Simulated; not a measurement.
A set of cells, compared by their lattice constants.

Cell A: Sr3SbN (anti-perovskite, Pm-3m), 5 atoms in the cell; this is a cell from a database of computed structures that this text hasn't matched to a measured one, k-point mesh 8×8×8 on the run's own vectors.
```xyz
5
Lattice="5.2065 0.0000 0.0000 0.0000 5.2065 0.0000 0.0000 0.0000 5.2065" Properties=species:S:1:pos:R:3 pbc="T T T"
Sr     0.0000     2.6033     2.6033
Sr     2.6033     0.0000     2.6033
Sr     2.6033     2.6033     0.0000
Sb     0.0000     0.0000     0.0000
N      2.6033     2.6033     2.6033
```

Cell B: Sr3BiN (anti-perovskite, Pm-3m), 5 atoms in the cell; this is a cell from a database of computed structures that this text hasn't matched to a measured one, k-point mesh 10×10×10 on the run's own vectors.
```
CELL_PARAMETERS angstrom
      5.24984     0.00000     0.00000
      0.00000     5.24984     0.00000
      0.00000     0.00000     5.24984
ATOMIC_POSITIONS crystal
  Sr 0.50000 0.50000 0.00000
  Sr 0.00000 0.50000 0.50000
  Sr 0.50000 0.00000 0.50000
  Bi 0.00000 0.00000 0.00000
  N  0.50000 0.50000 0.50000
```

Computed with an electronic-structure code (plane waves, PAW), the program's default PAW set. Each column's cells are at rest at that level. No structure search was made; lower ones may exist. The meshes named are those of the closing points. Distinct lengths of the conventional cell; for sheets those of the run's cell.

Values (Å):

```
system    PBE
------  -----
A       5.207
B       5.250
```

With PBE the first length of B exceeds that of A by 0.043 Å.

The program is a code for electronic structure.
